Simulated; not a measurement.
System: selenium atom, Se (charge 0, triplet).

Property: electron affinity (to the doublet state of charge -1; a negative value means that the extra electron is unbound and the number depends on the basis; each state is the SCF solution reached for its spin), in eV. Correlated levels leave the core frozen unless marked. UHF or UKS for open shells. No spin-orbit coupling. The frozen core is the preceding noble-gas configuration, with the filled d and f shells of earlier blocks. No relativistic terms. Anions need diffuse functions: aug- sets have them; def2-D sets add few. Basis-set limits of correlation are two-point, X^-3; Hartree-Fock from the larger set. [CCSD(T)-MP2]/basis is that difference in the basis named.

Measured: 2.02 eV (pymatgen's periodic table); it holds spin-orbit and relativistic effects, which these rows lack, and core correlation, which the frozen-core levels lack.

```json
[
 {"level": "BHLYP/def2-TZVPD", "program": "unnamed code", "electron affinity (eV)": "1.98", "error against measurement": "-0.04"},
 {"level": "wB97M-V/def2-TZVPD", "program": "unnamed code", "electron affinity (eV)": "2.05", "error against measurement": "0.03"},
 {"level": "wB97X-V/def2-TZVPD", "program": "unnamed code", "electron affinity (eV)": "2.11", "error against measurement": "0.09"},
 {"level": "MP2/def2-SVPD", "program": "unnamed code", "electron affinity (eV)": "1.76", "error against measurement": "-0.26"},
 {"level": "MP2/def2-QZVPPD", "program": "unnamed code", "electron affinity (eV)": "1.94", "error against measurement": "-0.08"},
 {"level": "MP2/CBS(aug-cc-pVTZ,aug-cc-pVQZ)", "program": "unnamed code", "electron affinity (eV)": "2.04", "error against measurement": "0.02"},
 {"level": "RI-MP2/CBS(def2-TZVPPD,def2-QZVPPD)", "program": "unnamed code", "electron affinity (eV)": "2.01", "error against measurement": "-0.01"},
 {"level": "SCS-MP2/def2-SVPD", "program": "unnamed code", "electron affinity (eV)": "1.74", "error against measurement": "-0.28"},
 {"level": "SCS-MP2/def2-TZVPPD", "program": "unnamed code", "electron affinity (eV)": "1.84", "error against measurement": "-0.18"},
 {"level": "SCS-MP2/def2-QZVPPD", "program": "unnamed code", "electron affinity (eV)": "1.95", "error against measurement": "-0.07"},
 {"level": "CCSD/def2-QZVPPD", "program": "unnamed code", "electron affinity (eV)": "1.92", "error against measurement": "-0.10"},
 {"level": "CCSD/CBS(def2-TZVPPD,def2-QZVPPD)", "program": "unnamed code", "electron affinity (eV)": "1.99", "error against measurement": "-0.03"},
 {"level": "CCSD(T)/def2-TZVPPD", "program": "unnamed code", "electron affinity (eV)": "1.88", "error against measurement": "-0.14"},
 {"level": "RI-MP2/CBS(aug-cc-pVTZ,aug-cc-pVQZ)+[CCSD(T)-MP2]/aug-cc-pVDZ", "program": "unnamed code", "electron affinity (eV)": "2.06", "error against measurement": "0.04"},
 {"level": "CCSD(T)/CBS(aug-cc-pVTZ,aug-cc-pVQZ)", "program": "unnamed code", "electron affinity (eV)": "2.10", "error against measurement": "0.08"}
]
```

The program is a code for electronic structure.
